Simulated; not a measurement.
Steps of a relaxation of `FC1COC1` with RKS PBE-D4/def2-SVP.

```sh
$ dft run in.yaml --threads 4 --pin off --events-out ev --progress --plain --max-ram 10444MiB
```

```yaml
crystal:
  periodic: [false, false, false]
  atoms:
    - {symbol: F, position_ang: [-0.794900, -0.198600, 1.733200]}
    - {symbol: C, position_ang: [-0.692800, -0.001400, 0.385200]}
    - {symbol: C, position_ang: [0.166000, -1.018300, -0.342500]}
    - {symbol: O, position_ang: [1.046700, 0.043100, -0.962200]}
    - {symbol: C, position_ang: [0.369600, 1.001600, -0.091000]}
    - {symbol: H, position_ang: [-1.652400, 0.160800, -0.118800]}
    - {symbol: H, position_ang: [0.851500, -1.634500, 0.327100]}
    - {symbol: H, position_ang: [-0.271600, -1.631700, -1.070400]}
    - {symbol: H, position_ang: [1.076000, 1.353000, 0.739300]}
    - {symbol: H, position_ang: [-0.014900, 1.874800, -0.597000]}
basis:
  gaussian: {orbitals: def2-SVP}
hamiltonian: {xc: pbe, dispersion: d4}
relax: {f_tol: 0.03, max_steps: 200}
```

Positions (Å) and forces (eV/Å) along the path, 5 of 5 steps:

```xyz
10
step=1 energy=-7939.9412 eV
F    -0.795   -0.199    1.733   -0.404    0.113    0.187
C    -0.693   -0.001    0.385    1.394    0.033   -0.372
C     0.166   -1.018   -0.343    3.043    0.860    0.979
O     1.047    0.043   -0.962   -1.869   -0.377    0.871
C     0.370    1.002   -0.091    1.344   -0.166    1.025
H    -1.652    0.161   -0.119   -0.684    0.021    0.251
H     0.852   -1.635    0.327   -0.873    0.270   -0.175
H    -0.272   -1.632   -1.070   -1.021   -1.364   -1.636
H     1.076    1.353    0.739   -0.689   -0.259   -0.427
H    -0.015    1.875   -0.597   -0.241    0.868   -0.703
10
step=2 energy=-7940.1858 eV
F    -0.784   -0.188    1.731   -0.158    0.013    0.188
C    -0.657   -0.006    0.380    0.134    0.152   -0.238
C     0.198   -1.035   -0.353    1.198    0.825    0.092
O     1.007    0.055   -0.963   -0.638   -0.490    0.489
C     0.380    1.028   -0.084    0.340   -0.363    0.272
H    -1.649    0.147   -0.089   -0.231   -0.015    0.157
H     0.806   -1.659    0.355   -0.167    0.133   -0.169
H    -0.267   -1.669   -1.111   -0.282   -0.344   -0.400
H     1.049    1.362    0.756   -0.153   -0.114   -0.200
H     0.001    1.915   -0.619   -0.042    0.205   -0.191
10
step=3 energy=-7940.2270 eV
F    -0.799   -0.181    1.735   -0.016    0.003    0.105
C    -0.662   -0.004    0.380   -0.131    0.019   -0.085
C     0.216   -1.024   -0.356    0.145    0.214   -0.206
O     0.990    0.047   -0.958   -0.057   -0.073    0.120
C     0.382    1.023   -0.081   -0.018   -0.040   -0.136
H    -1.672    0.139   -0.067    0.040   -0.012    0.050
H     0.814   -1.642    0.351    0.003   -0.054    0.030
H    -0.258   -1.674   -1.124   -0.012   -0.029    0.056
H     1.049    1.343    0.754    0.028   -0.004    0.028
H     0.023    1.921   -0.632    0.016   -0.025    0.039
10
step=4 energy=-7940.2293 eV
F    -0.799   -0.179    1.737    0.009   -0.002    0.028
C    -0.664   -0.004    0.379   -0.052    0.010   -0.036
C     0.221   -1.019   -0.361   -0.005    0.021   -0.047
O     0.992    0.047   -0.956    0.013   -0.005    0.012
C     0.382    1.022   -0.084   -0.011    0.013   -0.037
H    -1.675    0.137   -0.062    0.010   -0.004    0.015
H     0.812   -1.642    0.350    0.009   -0.026    0.010
H    -0.257   -1.674   -1.122    0.010    0.001    0.026
H     1.047    1.339    0.754    0.010    0.002    0.014
H     0.025    1.922   -0.633    0.007   -0.009    0.014
10
step=5 energy=-7940.2295 eV
F    -0.795   -0.175    1.738    0.000   -0.008   -0.012
C    -0.666   -0.003    0.378    0.012    0.004   -0.002
C     0.221   -1.018   -0.362   -0.003    0.008    0.009
O     0.994    0.047   -0.955    0.005   -0.004    0.007
C     0.381    1.022   -0.085   -0.009    0.001   -0.005
H    -1.678    0.135   -0.060   -0.002   -0.002    0.007
H     0.811   -1.644    0.349   -0.003    0.000    0.000
H    -0.256   -1.675   -1.123   -0.003   -0.001   -0.003
H     1.044    1.337    0.756    0.002    0.004   -0.003
H     0.027    1.922   -0.634    0.002    0.000    0.002
```

It took 4.1 s on 4 threads of an Arm Neoverse V2 on a shared host, with 0.13 GiB of host memory at the peak.
